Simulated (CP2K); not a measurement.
**MNDOD run of C2H2OS (SMILES OC#CS)**

What is the energy difference between two shapes of C2H2OS at MNDOD? 

The results are computed with CP2K 2026.2.

4 further runs of the same task are left out: 3 that didn't finish, 1 set aside as unsound or not needed.

## 1. The molecule

C2H2OS has 6 atoms, charge 0, and is taken as a singlet. As SMILES, `OC#CS`. The coordinates come from a GFN2-xTB relaxation.

Bond lengths: O1–C2 1.302 Å, C2–C3 1.205 Å, C3–S4 1.694 Å, O1–H5 0.966 Å, S4–H6 1.339 Å. Angles: O1–C2–C3 170.7°, C2–C3–S4 164.6°, C2–O1–H5 111.6°, C3–S4–H6 95.5°.

## 2. Energy and forces at MNDOD

mol.inp

```
&GLOBAL
    PROJECT mol
    RUN_TYPE ENERGY_FORCE
    PRINT_LEVEL MEDIUM
&END GLOBAL

&FORCE_EVAL
    METHOD Quickstep
    &DFT
        CHARGE 0
        MULTIPLICITY 1
        &QS
            METHOD MNDOD
            EPS_DEFAULT 1.0E-10
            &SE
                &COULOMB
                    CUTOFF [angstrom] 50
                    RC_RANGE [angstrom] 0
                &END COULOMB
                &EXCHANGE
                    CUTOFF [angstrom] 50
                    RC_RANGE [angstrom] 0
                &END EXCHANGE
            &END SE
        &END QS
        &POISSON
            PERIODIC NONE
            POISSON_SOLVER ANALYTIC
        &END POISSON
        &SCF
            SCF_GUESS ATOMIC
            EPS_SCF 1.0E-07
            MAX_SCF 100
            ADDED_MOS 4
            &DIAGONALIZATION
                ALGORITHM STANDARD
            &END DIAGONALIZATION
            &MIXING
                METHOD DIRECT_P_MIXING
                ALPHA 0.4
            &END MIXING
        &END SCF
        &PRINT
            &MOMENTS
                PERIODIC F
                REFERENCE COM
                MAX_MOMENT 1
            &END MOMENTS
            &MO ON
                ENERGIES T
                OCCUPATION_NUMBERS T
                NDIGITS 6
                &EACH
                    QS_SCF 0
                &END EACH
                ADD_LAST NUMERIC
            &END MO
            &HIRSHFELD OFF
            &END HIRSHFELD
        &END PRINT
    &END DFT
    &SUBSYS
        &CELL
            ABC [angstrom] 21 16.9 17.2
            PERIODIC NONE
        &END CELL
        &COORD
            UNIT bohr
            O      3.7662620    -0.4759275     0.5062198
            C      1.3990776    -0.2580988    -0.1264983
            C     -0.8642473    -0.1560914    -0.3639046
            S     -3.8398479     0.0023244    -1.5320955
            H      4.5316199     1.1527707     0.8125822
            H     -4.9928643    -0.2649585     0.7036962
        &END COORD
        &TOPOLOGY
            &CENTER_COORDINATES
            &END CENTER_COORDINATES
        &END TOPOLOGY
    &END SUBSYS
    &PRINT
        &FORCES ON
        &END FORCES
    &END PRINT
&END FORCE_EVAL
```

Run with:

```bash
OMP_NUM_THREADS=1 cp2k.psmp mol.inp > mol.out
```

Standard output:

```text
CP2K| version string:                                       CP2K version 2026.2
[...]
 GLOBAL| Method name                                                        CP2K
[...]
 GLOBAL| Run type                                                   ENERGY_FORCE
[...]
                             - Atoms:                                          6
[...]
                             - Spherical basis functions:                     23
[...]
 Number of electrons:                                                         22
[...]
     1 P_Mix/Diag. 0.40E+00    0.0     0.93911964       -23.7324308558 -2.37E+01
[...]
    22 DIIS/Diag.  0.83E-07    0.0     0.00000005       -29.1284504923 -7.11E-14
  *** SCF run converged in    22 steps ***
  Core-core repulsion energy [eV]:                           1146.87713845692383
  Core Hamiltonian energy [eV]:                             -1276.23192450392025
  Two-electron integral energy [eV]:                        -1326.54132289100949
  Electronic energy [eV]:                                   -1939.50258594942466
  Total energy [eV]:                                         -792.62544749250105
  Atomic reference energy [eV]:                               793.16276385595017
  Heat of formation [kcal/mol]:                                12.39081068190139
[...]
 SE_DIPOLE| Moment [Debye]         -0.30149025      -1.40367056      -0.36502498
 SE_DIPOLE| Derivative [a.u.]       0.00000000       0.00000000       0.00000000
 ENERGY| Total FORCE_EVAL ( QS ) energy [hartree]            -29.128450492293748
 FORCES| Atomic forces [hartree/bohr]
 FORCES|   Atom     x               y               z               |f|
 FORCES|      1  1.10587851E-02  6.43825704E-03 -4.32346615E-06   1.27964019E-02
 FORCES|      2 -5.37220652E-03  3.25653429E-03  1.26991836E-02   1.41680938E-02
 FORCES|      3 -8.76301351E-03  1.64387512E-03 -2.82785698E-02   2.96508051E-02
 FORCES|      4  2.00381007E-02 -2.73354993E-03  2.20262279E-02   2.99023827E-02
 FORCES|      5 -6.36035622E-03 -9.22145005E-03 -2.48221612E-03   1.14739126E-02
 FORCES|      6 -1.06013096E-02  6.16333536E-04 -3.96030211E-03   1.13336501E-02
 FORCES| Sum     2.77555756E-16  1.04083409E-16  0.00000000E+00
 FORCES| Total atomic force                                       2.96429678E-16
[...]
```

Run time: 0.44 s. Hardware: 1 thread of Arm Neoverse N1, shared host; peak memory 0.14 GiB.

## 3. The distorted shape

mol.inp

```
&GLOBAL
 PROJECT_NAME mol
 RUN_TYPE ENERGY_FORCE
 PRINT_LEVEL MEDIUM
&END GLOBAL

&FORCE_EVAL
 METHOD Quickstep
 &DFT
  &QS
   METHOD MNDOD
   EPS_DEFAULT 1.0E-10
   &SE
    &COULOMB
     CUTOFF [angstrom] 50
     RC_RANGE [angstrom] 0
    &END COULOMB
    &EXCHANGE
     CUTOFF [angstrom] 50
     RC_RANGE [angstrom] 0
    &END EXCHANGE
   &END SE
  &END QS
  ! cluster boundary conditions
  &POISSON
   PERIODIC NONE
   POISSON_SOLVER ANALYTIC
  &END POISSON
  ! SCF settings
  &SCF
   SCF_GUESS ATOMIC
   EPS_SCF 1.0E-07
   MAX_SCF 100
   ADDED_MOS 4
   &DIAGONALIZATION
    ALGORITHM STANDARD
   &END DIAGONALIZATION
   &MIXING
    METHOD DIRECT_P_MIXING
    ALPHA 0.4
   &END MIXING
  &END SCF
  &PRINT
   &MOMENTS
    PERIODIC F
    REFERENCE COM
    MAX_MOMENT 1
   &END MOMENTS
   &MO ON
    ENERGIES T
    OCCUPATION_NUMBERS T
    NDIGITS 6
    &EACH
     QS_SCF 0
    &END EACH
    ADD_LAST NUMERIC
   &END MO
   &HIRSHFELD OFF
   &END HIRSHFELD
  &END PRINT
 &END DFT
 ! atoms, cell and kinds
 &SUBSYS
  ! box in angstrom
  &CELL
   ABC 21 16.9 17.2
   PERIODIC NONE
  &END CELL
  &COORD
   UNIT bohr
   O      3.7037064    -0.5272752     0.4628185
   C      1.4325617    -0.2494098    -0.0776772
   C     -0.8818426    -0.1772828    -0.4200502
   S     -3.8515718    -0.0018916    -1.5375190
   H      4.4918790     1.1386469     0.7926154
   H     -4.9995388    -0.2733999     0.7041252
  &END COORD
  &TOPOLOGY
   &CENTER_COORDINATES
   &END CENTER_COORDINATES
  &END TOPOLOGY
 &END SUBSYS
 ! extra output
 &PRINT
  &FORCES ON
  &END FORCES
 &END PRINT
&END FORCE_EVAL
```

Run with:

```bash
OMP_NUM_THREADS=1 cp2k.psmp -i mol.inp > mol.out 2>&1
```

Standard output:

```text
CP2K| version string:                                       CP2K version 2026.2
[...]
 GLOBAL| Method name                                                        CP2K
[...]
 GLOBAL| Run type                                                   ENERGY_FORCE
[...]
                             - Atoms:                                          6
[...]
                             - Spherical basis functions:                     23
[...]
 Number of electrons:                                                         22
[...]
     1 P_Mix/Diag. 0.40E+00    0.0     0.92569160       -23.7094256364 -2.37E+01
[...]
    21 DIIS/Diag.  0.62E-07    0.0     0.00000010       -29.1216923900 -2.49E-14
  *** SCF run converged in    21 steps ***
  Core-core repulsion energy [eV]:                           1152.67378969617380
  Core Hamiltonian energy [eV]:                             -1275.22658853762277
  Two-electron integral energy [eV]:                        -1339.77750267146553
  Electronic energy [eV]:                                   -1945.11533987335542
  Total energy [eV]:                                         -792.44155017718174
  Atomic reference energy [eV]:                               793.16276385595017
  Heat of formation [kcal/mol]:                                16.63158385397725
[...]
 SE_DIPOLE| Moment [Debye]         -0.57232215      -1.36675348      -0.43445028
 SE_DIPOLE| Derivative [a.u.]       0.00000000       0.00000000       0.00000000
 ENERGY| Total FORCE_EVAL ( QS ) energy [hartree]            -29.121692390012420
 FORCES| Atomic forces [hartree/bohr]
 FORCES|   Atom     x               y               z               |f|
 FORCES|      1  1.07329956E-01  1.97545565E-02  2.68278199E-02   1.12381911E-01
 FORCES|      2 -1.57911647E-01  7.60113667E-03 -2.63053231E-02   1.60268011E-01
 FORCES|      3  4.79647000E-02  1.60160036E-03 -1.26695460E-02   4.96356219E-02
 FORCES|      4  1.90195307E-02 -2.89934252E-03  2.00148509E-02   2.77622584E-02
 FORCES|      5 -6.60252887E-03 -2.68318480E-02 -3.65397208E-03   2.78727998E-02
 FORCES|      6 -9.80001136E-03  7.73897015E-04 -4.21382968E-03   1.06955832E-02
 FORCES| Sum     6.10622664E-16  1.70002901E-16 -3.05311332E-16
 FORCES| Total atomic force                                       7.03545331E-16
[...]
```

Run time: 0.44 s. Hardware: 1 thread of Arm Neoverse N1, shared host; peak memory 0.14 GiB.

## 4. What came out

At MNDOD:

| quantity | value |
| --- | --- |
| first shape: total energy | -29.12845 Eh |
| first shape: dipole moment | 1.48 D |
| first shape: HOMO energy | -8.50 eV |
| first shape: LUMO energy | 1.21 eV |
| first shape: HOMO–LUMO gap | 9.71 eV |
| first shape: heat of formation at this unrelaxed shape | 12.4 kcal/mol |
| first shape: largest force on an atom | 1.538 eV/Å |
| distorted shape: total energy | -29.12169 Eh |
| distorted shape: dipole moment | 1.54 D |
| distorted shape: HOMO energy | -8.34 eV |
| distorted shape: LUMO energy | 1.17 eV |
| distorted shape: HOMO–LUMO gap | 9.51 eV |
| distorted shape: heat of formation at this unrelaxed shape | 16.6 kcal/mol |
| distorted shape: largest force on an atom | 8.241 eV/Å |
| energy change with the atoms displaced | 0.184 eV |

With the atoms displaced the energy rises by 0.18 eV (17.7 kJ/mol). The first shape isn't relaxed at this level, so the change isn't measured from a minimum. The largest force (first shape) is 1.54 eV/Å: the shape isn't a stationary point for this species at this level.
